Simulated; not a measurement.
Born–Oppenheimer molecular dynamics of CH2O2 + H2S (8 atoms, charge 0, multiplicity 1). It starts from a relaxed structure.

Level of theory: RKS revPBE-D4/def2-SVP.

```
ensemble                      : NVE (Milne-controlled integrator)
time step                     : 1 fs
steps asked                   : 100
starting velocities drawn for : 1000 K
seed                          : 504054
```

First frame:

```xyz
8
Properties=species:S:1:pos:R:3
S 0.566 0.232 -2.589
H -0.547 1.009 -2.684
H -0.022 -0.563 -1.645
O 0.144 0.156 2.316
C 0.093 -0.053 0.985
O -0.531 -0.947 0.443
H -0.411 -0.544 2.728
H 0.709 0.710 0.447
```

(1) How far do the bonds stretch over the last three quarters of this one trajectory? (Pairs bonded in most of those frames.)

Results:

(1) 
| bond | mean (Å) | spread (Å) | shortest | longest |
| --- | --- | --- | --- | --- |
| S1–H2 | 1.367 | 0.040 | 1.31 | 1.42 |
| S1–H3 | 1.370 | 0.050 | 1.30 | 1.44 |
| O4–C5 | 1.351 | 0.029 | 1.29 | 1.41 |
| O4–H7 | 0.993 | 0.038 | 0.93 | 1.05 |
| C5–O6 | 1.217 | 0.018 | 1.19 | 1.26 |
| C5–H8 | 1.128 | 0.047 | 1.06 | 1.19 |

Mean temperature of the second half: 502 K. The conserved energy stayed within 0.76 meV per atom of its start (net change -0.4 meV per atom), so the integration is sound. The temperature averaged 0.50 of the 1000 K drawn at the start: a run that starts near a minimum puts about half its kinetic energy into the potential. A run of 0.1 ps of so small a system gives no equilibrium averages.

The run took 4.2 min on 1 thread of Intel(R) Xeon(R) Processor @ 2.50GHz (Skylake/Cascade Lake) (shared host), peak memory 0.1 GiB.
